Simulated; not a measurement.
A run for the program: R-RI-MP2/aug-cc-pVTZ on CH4 (SMILES C) with ghost functions. Files ending in .json are basis or fitting sets from the Basis Set Exchange.

Input:
```yaml
crystal:
  periodic: [false, false, false]
  atoms:
    - {symbol: C, position_ang: [0.00921336, -0.06723437, 0.19097256]}
    - {symbol: H, position_ang: [-0.35869810, 0.61287556, 0.95730673]}
    - {symbol: H, position_ang: [-0.43650266, -1.05181114, 0.33060710]}
    - {symbol: H, position_ang: [-0.25914949, 0.31170942, -0.79431912]}
    - {symbol: H, position_ang: [1.09373677, -0.14630387, 0.26221970]}
basis:
  gaussian:
    orbitals: aug-cc-pVTZ
    fitting: {mean_field: def2-universal-JKFIT, correlation: aug-cc-pVTZ-RIFIT.json}
    ghost_atoms:
      - {symbol: C, position_ang: [0.11222213, -0.04245960, 3.98740683]}
      - {symbol: F, position_ang: [-0.52967812, 1.09254928, 3.50372046]}
      - {symbol: H, position_ang: [0.96141597, 0.26877351, 4.59702934]}
      - {symbol: H, position_ang: [-0.59467987, -0.61443084, 4.58973145]}
      - {symbol: H, position_ang: [0.45413917, -0.63811741, 3.14065070]}
magnetization: {spin_polarized: false}
correlation: {method: mp2, electrons: outside_noble_gas}
scf: {lower_state_search: off}
```

Program output:

```
WARN dft: RAYON_NUM_THREADS=1 ignored (pool sized by the plan → 1); use --threads N
Functional definition: HF
these checks for a lower state are left out or cut short: stability, starts, cluster_reference, orbital_swaps, neighbouring_geometries, increment
integrals: 0.26 GiB planned
353 factors; integrals over basis functions are off by at most 9.7e-1 eV
mean field: 0.45 GiB planned
mean field evaluation 1: about -1092.8188 eV, gradient 2.5e1 eV
mean field evaluation 2: about -1094.0507 eV, gradient 9.4e0 eV
mean field evaluation 4: about -1094.2671 eV, gradient 2.0e-1 eV
mean field evaluation 8: about -1094.2674 eV, gradient 1.6e-6 eV
mean field -1094.26735752 eV, -40.2135836678 hartree, gradient 1.6e-6 eV, S^2 0.000000; 0 other end points of the search recorded, 0 dependent functions left out
1 core orbitals not correlated
640 factors; their error is unknown
reference -1094.26735752 eV, -40.2135836678 hartree; 4, 4 occupied and 294, 294 virtual orbitals, 640 factors
second order -5.46765777 eV of doubles, -0.00000000 eV of singles
Total energy: -1099.73501529 eV, -40.4145163847 hartree
Checks for a lower state left out: stability, starts, cluster_reference, orbital_swaps, neighbouring_geometries, increment
```

The calculation finished and met its thresholds.

Cost: about 2.5 core-seconds (a rough figure).
